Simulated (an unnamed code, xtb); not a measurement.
# Relative energy of two isomers of C4H7NS

Structure a is `CC[C@H](S)C#N`, a singlet and structure b is `C/C=C\C(N)=S`, a singlet. Both are isolated molecules in the gas phase, relaxed with r2SCAN-D4/def2-SVP; the shapes shown needn't be the lowest conformers.

a (Å):

```xyz
13

C    -0.4387    0.4158   -0.8400
C     0.5455    1.4732   -0.3646
C     0.7218    1.5401    1.1635
C    -0.5240    1.8790    1.8460
N    -1.5415    2.1251    2.3544
S     1.4670    0.0249    1.9140
H    -0.5481    0.4552   -1.9338
H    -0.0918   -0.5964   -0.5795
H    -1.4366    0.5668   -0.3969
H     0.2198    2.4741   -0.7003
H     1.5441    1.2973   -0.7975
H     1.4607    2.3230    1.4076
H     0.3765   -0.7593    1.7638
```

b (Å):

```xyz
13

C     2.1833    1.4503   -0.0282
C     1.4066    1.3435    1.2447
C     0.2120    0.7530    1.4694
C    -0.6535    0.0599    0.4968
N    -0.7160    0.5770   -0.7533
S    -1.4849   -1.3083    0.9343
H     2.2186    2.4956   -0.3872
H     1.7823    0.8207   -0.8339
H     3.2322    1.1597    0.1467
H     1.9061    1.7608    2.1292
H    -0.1482    0.6823    2.4999
H    -1.3438    0.1359   -1.4174
H    -0.3754    1.5116   -0.9478
```

Estimate which is lower in electronic energy at CCSD(T)/def2-SVP + ΔMP2/def2-TZVPP, and by roughly how much.

The CCSD(T)/def2-SVP + ΔMP2/def2-TZVPP calculation puts structure a lower, by 3.8 kcal/mol.

Level by level:

```json
{"level": "GFN2-xTB", "geometry": "GFN2-xTB", "E(b) − E(a) (kcal/mol)": "−4.3", "departure from the last row (kcal/mol)": "−8.1", "job, with rough time for the two": "optimisation"}
{"level": "HF/STO-3G", "geometry": "GFN2-xTB", "E(b) − E(a) (kcal/mol)": "+45.3", "departure from the last row (kcal/mol)": "+41.5", "job, with rough time for the two": "single point, 0.82 s"}
{"level": "r2SCAN-D4/def2-SVP//GFN2-xTB", "geometry": "GFN2-xTB", "E(b) − E(a) (kcal/mol)": "−7.1", "departure from the last row (kcal/mol)": "−10.9", "job, with rough time for the two": "single point, 5.2 s"}
{"level": "r2SCAN-D4/def2-SVP", "geometry": "r2SCAN-D4/def2-SVP", "E(b) − E(a) (kcal/mol)": "−6.8", "departure from the last row (kcal/mol)": "−10.6", "job, with rough time for the two": "optimisation, 57 s"}
{"level": "HF/def2-SVP", "geometry": "r2SCAN-D4/def2-SVP", "E(b) − E(a) (kcal/mol)": "+3.6", "departure from the last row (kcal/mol)": "−0.2", "job, with rough time for the two": "part of the CCSD(T) run"}
{"level": "MP2/def2-SVP", "geometry": "r2SCAN-D4/def2-SVP", "E(b) − E(a) (kcal/mol)": "+8.2", "departure from the last row (kcal/mol)": "+4.4", "job, with rough time for the two": "part of the CCSD(T) run"}
{"level": "CCSD(T)/def2-SVP", "geometry": "r2SCAN-D4/def2-SVP", "E(b) − E(a) (kcal/mol)": "+6.4", "departure from the last row (kcal/mol)": "+2.6", "job, with rough time for the two": "single point"}
{"level": "CCSD(T)/def2-SVP + ΔMP2/def2-TZVPP", "geometry": "r2SCAN-D4/def2-SVP", "E(b) − E(a) (kcal/mol)": "+3.8", "departure from the last row (kcal/mol)": "", "job, with rough time for the two": "single point, 61 s"}
```

As drawn, b has 1 C=C, 1 C–N, 1 C=S, 2 N–H in place of 1 C–C, 1 C–S, 1 C≡N, 1 C–H, 1 S–H.

GFN2-xTB, r2SCAN-D4/def2-SVP//GFN2-xTB, r2SCAN-D4/def2-SVP put the two in the other order. The largest departure from CCSD(T)/def2-SVP + ΔMP2/def2-TZVPP is that of HF/STO-3G, 41.5 kcal/mol. The last row adds to CCSD(T) the change of the MP2 difference between the two basis sets, here −2.6 kcal/mol.

With thermal terms from frequencies at re-optimised GFN2-xTB minima (ideal gas, soft modes damped towards free rotors, one conformer each, 298.15 K, 1 atm): the zero-point term adds +1.5 kcal/mol; ΔH is +5.2 and ΔG +5.6 kcal/mol.

The correlated steps freeze 10 core orbitals. Mirror images aren't counted in ΔG. Run with the unnamed code, xtb 6.7.1; the last row on 2 threads of Intel(R) Xeon(R) Processor @ 2.70GHz on a shared host.
